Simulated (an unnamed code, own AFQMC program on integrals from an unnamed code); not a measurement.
Breaking Ga3–C2 in C₃H₁₀GaN, singlet

```json
{"atom": "C", "x (Å)": "1.1463", "y (Å)": "-0.4262", "z (Å)": "1.8442"}
{"atom": "C", "x (Å)": "1.3218", "y (Å)": "0.2450", "z (Å)": "0.4838"}
{"atom": "Ga", "x (Å)": "-0.2917", "y (Å)": "0.2655", "z (Å)": "-0.6630"}
{"atom": "C", "x (Å)": "-1.7570", "y (Å)": "-1.0507", "z (Å)": "-0.6087"}
{"atom": "N", "x (Å)": "-0.4320", "y (Å)": "1.6146", "z (Å)": "-1.8791"}
{"atom": "H", "x (Å)": "2.0838", "y (Å)": "-0.4439", "z (Å)": "2.4256"}
{"atom": "H", "x (Å)": "0.8096", "y (Å)": "-1.4711", "z (Å)": "1.7461"}
{"atom": "H", "x (Å)": "0.3957", "y (Å)": "0.0906", "z (Å)": "2.4643"}
{"atom": "H", "x (Å)": "2.1138", "y (Å)": "-0.2681", "z (Å)": "-0.0918"}
{"atom": "H", "x (Å)": "1.6772", "y (Å)": "1.2830", "z (Å)": "0.6025"}
{"atom": "H", "x (Å)": "-2.2357", "y (Å)": "-1.0549", "z (Å)": "0.3837"}
{"atom": "H", "x (Å)": "-1.3745", "y (Å)": "-2.0686", "z (Å)": "-0.7861"}
{"atom": "H", "x (Å)": "-2.5302", "y (Å)": "-0.8377", "z (Å)": "-1.3617"}
{"atom": "H", "x (Å)": "0.2485", "y (Å)": "2.3556", "z (Å)": "-1.9958"}
{"atom": "H", "x (Å)": "-1.1974", "y (Å)": "1.7163", "z (Å)": "-2.5347"}
```

Products: CH5GaN (doublet; CH3–Ga–NH2) and C₂H₅ (doublet; CH3–CH2), each relaxed with PBE0/def2-SVP like the molecule; electronic energies without zero-point terms. Determinants: RHF, UHF and UHF in that order.

Basis def2-SVP. Only valence electrons are correlated. The unnamed code and our own AFQMC program on the same integrals; the CISD trial comes from CCSD amplitudes, and released means the phaseless constraint is let go. ± is one standard error of the sampling. No spin–orbit coupling. The errors of all members are added in quadrature.

No full CI on the walks' own integrals is used here. The released AFQMC energy serves as the reference, which it does only where one determinant dominates, the energy is flat over the last release times and near the phaseless one (40 meV or 2 meV an electron, half that with transition metals). On small molecules, where full CI could be run and the noise was under 10 meV, such values lay within 10 meV of it in 19 cases of 20, a flattering rate, since the rule was set on those same cases; what remains of the bias isn't in the error bar. Each member takes its own surest rung, up to full CI.

The best estimate is CCSD(T) at the basis-set limit (CBS: def2-TZVPP and def2-QZVPP, with their diffuse functions for anions and beside diffuse sets, MP2 extrapolated, CCSD(T) minus MP2 from TZVPP) plus the step from CCSD(T) to AFQMC with the constraint released in def2-SVP. Rows without CBS are in def2-SVP, the functionals in def2-TZVP; B2PLYP and the wave-function rows carry a basis error of their own. Core correlation and relativity beyond core potentials are missing, and ± holds the sampling alone.

Cautions: inner d shell frozen; no relativity below Rb; no spin-orbit coupling; C₃H₁₀GaN (singlet): the released value is read at 0.90 1/Eh with a noise of 18 meV, more than in the cases checked (meV from the phaseless value at times in 1/Eh: -11 ± 17 at 0.21, 8 ± 13 at 0.42, 14 ± 18 at 0.63, 9 ± 18 at 0.90); CH₅GaN (doublet): the released value is read at 1.50 1/Eh (meV from the phaseless value at times in 1/Eh: -6 ± 4 at 0.24, -1 ± 4 at 0.51, -8 ± 4 at 0.99, -8 ± 7 at 1.50).

Best estimate: 3.230 ± 0.019 eV.

```tsv
level	bond energy (eV)	error against the best estimate (eV)
HF	2.136	-1.094 ± 0.019
MP2	3.213	-0.017 ± 0.019
CCSD	3.038	-0.192 ± 0.019
CCSD(T)	3.101	-0.129 ± 0.019
HF/CBS	2.049	-1.181 ± 0.019
MP2/CBS	3.355	0.126 ± 0.019
CCSD(T)/CBS	3.234	0.004 ± 0.019
PBE	3.036	-0.194 ± 0.019
r2SCAN	2.941	-0.288 ± 0.019
PBE0	3.056	-0.174 ± 0.019
B3LYP	2.898	-0.332 ± 0.019
wB97M-V	3.271	0.041 ± 0.019
B2PLYP	3.048	-0.181 ± 0.019
surest rungs in def2-SVP	3.097 ± 0.019	-0.133
```

Correlation beyond CCSD(T) changes it by less than twice the noise. Going to the basis-set limit adds 0.133 eV at CCSD(T). The perturbative (T) step is worth +0.063 eV.

Best estimates are given only where the step beyond CCSD(T) is under 0.3 eV and no member's determinant is very poor (T1 over 0.05, or 0.07 for open shells, ⟨S²⟩ too high by 0.3, two states mixed), so the hardest cases are missing from such tables.

The functionals ran in a triple-zeta set and keep a basis error of their own, a few kJ/mol for each bond in atomization energies and more for double hybrids, so close places among them and the extrapolated levels can swap.

Each member of a difference takes its own highest rung, so a best estimate needn't equal the limit plus the step of one row. Released energies are given only where the last usable release times agree within the noise; a slower fall can still hide under it.

Run times on AMD EPYC 7R13 (Zen 3): CCSD(T)/def2-SVP in the unnamed code (2 runs), 2 to 2.2 s each on one NVIDIA H100 GPU, with one thread; PBE/def2-SVP in the unnamed code (2 runs), 1.8 to 6 s each on one thread; PBE0/def2-SVP in the unnamed code (2 runs), 3.1 to 8 s each on one thread; B2PLYP/def2-SVP in the unnamed code (2 runs), 3.7 to 10 s each on one thread; wB97M-V/def2-SVP in the unnamed code (2 runs), 11 to 28 s each on one thread. This isn't a like-for-like benchmark. The hosts and some GPUs were shared, and the unnamed code was a development build.
